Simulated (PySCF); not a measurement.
Atoms are numbered as in `[CH:1]#[C:2][CH2:3][CH2:4][CH3:5]` (H(Xn): hydrogen on atom n).

GIAO shifts from PySCF on PBE0-D3(BJ)/def2-SVP geometries (one conformer, non-relativistic, equivalent nuclei averaged), against TMS at the same level and in the same medium; PCM means IEF-PCM chloroform.

Measured (solution, not stated per compound (mostly CDCl3 or CCl4); Pretsch, Buehlmann, Badertscher, Structure Determination of Organic Compounds, 4th ed. (2009)): C3 20.6, C4 22.2, C5 13.4, C2 84.0, C1 68.7, H(C3) 2.10, H(C4) 1.50, H(C5) 0.97 ppm.

Task: Which unscaled values do PBE0/pcSseg-1, gas; PBE0/pcSseg-1, PCM; WP04/pcSseg-1, PCM; wB97X-D/pcSseg-1, PCM give, and how close are they?

Result: 
| atoms | measured | PBE0/pcSseg-1, gas | PBE0/pcSseg-1, PCM | WP04/pcSseg-1, PCM | wB97X-D/pcSseg-1, PCM |
| --- | --- | --- | --- | --- | --- |
| C3 | 20.6 | 23.0 | 22.7 | 24.2 | 21.9 |
| C4 | 22.2 | 26.4 | 27.0 | 29.1 | 26.5 |
| C5 | 13.4 | 16.1 | 16.3 | 17.7 | 16.2 |
| C2 | 84.0 | 87.3 | 90.3 | 82.3 | 90.5 |
| C1 | 68.7 | 73.8 | 74.2 | 67.2 | 75.2 |
| H(C3) | 2.10 | 1.96 | 2.07 | 2.05 | 1.98 |
| H(C4) | 1.50 | 1.46 | 1.45 | 1.43 | 1.42 |
| H(C5) | 0.97 | 0.93 | 0.96 | 0.94 | 0.96 |

Mean absolute error for ¹³C: PBE0/pcSseg-1, gas 3.5, PBE0/pcSseg-1, PCM 4.3, WP04/pcSseg-1, PCM 3.6, wB97X-D/pcSseg-1, PCM 4.3 ppm.

Mean absolute error for ¹H: PBE0/pcSseg-1, gas 0.07, PBE0/pcSseg-1, PCM 0.03, WP04/pcSseg-1, PCM 0.05, wB97X-D/pcSseg-1, PCM 0.07 ppm.

Wall time of the runs with 13 atoms in the input: PBE0/pcSseg-1 NMR shielding (2 runs), 12 to 24 s each; WP04/pcSseg-1 NMR shielding, 23 s; wB97X-D/pcSseg-1 NMR shielding, 29 s. They ran on one thread (processor not recorded). Each time covers all that its run computed.
